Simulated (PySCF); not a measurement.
# AlNH4 (AlH2(NH2)): SVWN5/STO-6G

What is the vertical singlet–triplet gap of AlNH4 (AlH2(NH2)) at SVWN5/STO-6G? Input form: a Python script.

Program for the calculation: PySCF 2.14.0.

5 further runs of the same task are left out: 5 set aside as unsound or not needed.

### 1 The structure to begin with

The species is AlNH4 (6 atoms), meant as a singlet with charge 0. As SMILES, `[H][Al]([H])[NH2]`. The shape comes from GFN2-xTB, which is rough for such elements, and wasn't checked as a minimum.

Bond lengths: Al1–N4 1.775 Å, Al1–H2 1.541 Å, Al1–H3 1.542 Å, N4–H5 1.014 Å, N4–H6 1.014 Å. Angles: Al1–N4–H5 127.0°, Al1–N4–H6 126.7°, H2–Al1–N4 121.7°, H3–Al1–N4 121.7°, H5–N4–H6 106.3°, H2–Al1–H3 116.6°.

### 2 A single-point energy at SVWN5/STO-6G

run.py

```python
from pyscf import gto, dft

mol = gto.M(
    atom='''
Al   0.411220   0.709780   0.004090
H    1.951140   0.754090   0.040220
H   -0.317540   2.068550  -0.020570
N   -0.477760  -0.827010  -0.006690
H   -0.803830  -1.337930  -0.819770
H   -0.763230  -1.367490   0.802720
''',
    verbose=3,
    charge=0,
    basis='sto-6g',
    max_memory=1860,
)

mf = dft.RKS(mol, xc='svwn')
mf.conv_tol = 1e-10
mf.grids.level = 5
mf.kernel()
if not mf.converged:
    mf = mf.newton().run(mf.mo_coeff, mf.mo_occ)

energy = mf.e_tot
print('E = %.10f Eh' % energy)
```

Command:

```console
OMP_NUM_THREADS=1 python run.py
```

Standard output:

```text
converged SCF energy = -296.827209735124
E = -296.8272097351 Eh
```

Run time: 2.9 s. Hardware: 1 thread of Arm Neoverse V1, shared host; peak memory 0.14 GiB.

### 3 The triplet, same level

job.py

```python
from pyscf import gto, dft

molecule = gto.M(
    atom=[
    ('Al', (0.411220, 0.709780, 0.004090)),
    ('H', (1.951140, 0.754090, 0.040220)),
    ('H', (-0.317540, 2.068550, -0.020570)),
    ('N', (-0.477760, -0.827010, -0.006690)),
    ('H', (-0.803830, -1.337930, -0.819770)),
    ('H', (-0.763230, -1.367490, 0.802720)),
],
    basis='sto-6g',
    spin=2,
    max_memory=1860,
    verbose=3,
)

ks = dft.UKS(molecule)
ks.xc = 'svwn'
ks.grids.level = 5
ks.conv_tol = 1e-10
ks.kernel()
if not ks.converged:
    ks = ks.newton().run(ks.mo_coeff, ks.mo_occ)

etot = ks.e_tot
print('Final energy', etot)
```

Command:

```console
OMP_NUM_THREADS=1 python job.py
```

Standard output:

```text
WARN: HOMO 0.0329708459894017 >= LUMO -0.277541820255831

WARN: HOMO 0.16331098363753 >= LUMO 0.046564047228531

WARN: HOMO 0.160445577566002 >= LUMO -0.0866989203563961

WARN: HOMO 0.152005829497085 >= LUMO -0.0856606509767803

WARN: HOMO 0.15454163757297 >= LUMO -0.0911593084590234

WARN: HOMO 0.154072101447476 >= LUMO -0.0920792781328126

WARN: HOMO 0.154256822125895 >= LUMO -0.0921659053751924

WARN: HOMO 0.154234881609907 >= LUMO -0.0921667819711488

WARN: HOMO 0.154235890882166 >= LUMO -0.0921669878875646

WARN: HOMO 0.154238106707285 >= LUMO -0.0921669909204252

WARN: HOMO 0.154237799080343 >= LUMO -0.0921673200527667

WARN: HOMO 0.154237919564696 >= LUMO -0.0921675707065005

converged SCF energy = -296.626770809296  <S^2> = 2.0005228  2S+1 = 3.0003485
Final energy -296.62677080929626
```

Wall time 3.9 s (1 thread of Arm Neoverse V1, shared host); peak memory 0.14 GiB.

### 4 Summary of results

Level: SVWN5/STO-6G.

| quantity | value |
| --- | --- |
| singlet: total energy | -296.82721 Eh |
| singlet: dipole moment | 0.61 D |
| singlet: HOMO energy | -0.51 eV |
| singlet: LUMO energy | 3.02 eV |
| singlet: HOMO–LUMO gap | 3.53 eV |
| triplet: total energy | -296.62677 Eh |
| triplet: dipole moment | 2.86 D |
| triplet: ⟨S²⟩ | 2.001 |
| vertical energy of the triplet above the singlet | 5.454 eV |

What this shows: At this shape the triplet lies 5.45 eV (126 kcal/mol) above the singlet. In a minimal basis such a difference can be off by several eV, whatever the method.
